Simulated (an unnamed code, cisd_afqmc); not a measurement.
Species: CH3S, charge 0, doublet. CH3S (SMILES C[S], doublet).
B3LYP-D3(BJ)/def2-TZVP minimum from the unnamed code:
```
C
H 1 1.0894
H 1 1.0894 2 110.92
H 1 1.0953 2 107.93 3 118.03
S 1 1.7974 2 111.69 4 116.67
```
Charge 0, spin multiplicity 2.

Atomisation energy term by term, kcal/mol (programs: unnamed code, cisd_afqmc). Open shells are spin-unrestricted; no spin-orbit coupling. Correlated methods leave the cores frozen. Rows without X2C or -DK are non-relativistic. AFQMC is phaseless with a CISD trial state; ± is one standard error, without the phaseless bias. Outlying blocks are dropped, and bars are widened where a walk drifts. Over all cases where full CI ran beside it in this data, AFQMC minus full CI had a median of +0.1 mEh and passed +0.4 mEh in a tenth of the cases. CBS(X,Y): correlation extrapolated as X^-3, Hartree-Fock from the larger set (Q,5: extrapolated as (X+1)exp(-9√X)). A bracket is a step between two methods taken in the basis named. 'core' is core correlation in cc-pwCVTZ (1s frozen past Ne), 'X2C' scalar relativity in cc-pVTZ-DK, both at CCSD(T). Where a partner has so few electrons that a lower coupled-cluster level is exact, that level stands in.

```tsv
term	basis	kcal/mol
Hartree-Fock	CBS(cc-pV(Q+d)Z,cc-pV(5+d)Z)	285.05
CCSD correlation	CBS(cc-pV(Q+d)Z,cc-pV(5+d)Z)	91.34
(T)	CBS(cc-pV(Q+d)Z,cc-pV(5+d)Z)	5.26
CCSDT(Q) - CCSD(T)	cc-pV(D+d)Z	0.29
core correlation	cc-pwCVTZ	1.35
scalar relativity	X2C, cc-pVTZ-DK	-0.38
minus zero-point energy	B3LYP-D3(BJ)/def2-TZVP, harmonic	-22.21
sum: D0		360.7
```

The step beyond CCSD(T) by other levels: AFQMC/CISD in cc-pV(D+d)Z 0.13 ± 0.11; AFQMC/CISD in cc-pV(T+d)Z 0.19 ± 0.14 kcal/mol.
